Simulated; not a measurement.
Input file:

```yaml
crystal:
  periodic: [false, false, false]
  atoms:
    - {symbol: B, position_ang: [0.000000, 0.000000, -0.848360]}
    - {symbol: C, position_ang: [0.000000, 0.000000, -2.297279]}
    - {symbol: H, position_ang: [0.000000, 0.000000, 3.145640]}
basis:
  gaussian: {orbitals: 6-31G}
magnetization: {spin_polarized: true, initial_magnetization: 2}
correlation: {method: ccsdt_q, electrons: outside_noble_gas}
```

```sh
$ dft run in.yaml --threads 1 --pin off --events-out ev --progress --plain --max-ram 2393MiB
```

Task: Roughly how long does this take on 1 thread of Arm Neoverse V2, shared host, and how much host memory?

Result: 4.5 s wall and 0.14 GiB.

```
442 factors; integrals over basis functions are off by at most 1.6e-7 eV
mean field evaluation 1: about -1697.9915 eV, gradient 1.3e1 eV
mean field evaluation 2: about -1697.9945 eV, gradient 1.3e1 eV
mean field evaluation 4: about -1702.2804 eV, gradient 9.4e0 eV
mean field evaluation 8: about -1707.7107 eV, gradient 5.9e0 eV
mean field evaluation 16: about -1708.7150 eV, gradient 4.4e-4 eV
mean field evaluation 32: about -1708.4918 eV, gradient 4.5e-1 eV
mean field evaluation 64: about -1708.1694 eV, gradient 4.8e0 eV
mean field evaluation 96: about -1708.4983 eV, gradient 6.3e-1 eV
mean field evaluation 128: about -1707.7757 eV, gradient 4.2e-4 eV
mean field evaluation 160: about -1707.6523 eV, gradient 6.5e0 eV
...
cycle  25  -3.49719341 eV  change    1.6e-5 eV  update   1.5e-5
cycle  26  -3.49719561 eV  change   -2.2e-6 eV  update   1.2e-5
cycle  27  -3.49721011 eV  change   -1.5e-5 eV  update   9.4e-6
cycle  28  -3.49721237 eV  change   -2.3e-6 eV  update   6.7e-6
cycle  29  -3.49721311 eV  change   -7.5e-7 eV  update   5.1e-6
cycle  30  -3.49721050 eV  change    2.6e-6 eV  update   3.5e-6
cycle  31  -3.49720813 eV  change    2.4e-6 eV  update   1.9e-6
cycle  32  -3.49720748 eV  change    6.6e-7 eV  update   1.2e-6
cycle  33  -3.49720742 eV  change    5.9e-8 eV  update   9.7e-7
cycle  34  -3.49720729 eV  change    1.3e-7 eV  update   8.4e-7
perturbative correction -0.01654953 eV, -0.0006081839 hartree
WARN: these amplitudes may be one of several solutions (largest doubles amplitude 0.17, level shift 0.75 eV)
Total energy: -1711.92990298 eV, -62.9122635468 hartree
```

For the same geometry and basis full CI lies 1.4 meV lower.
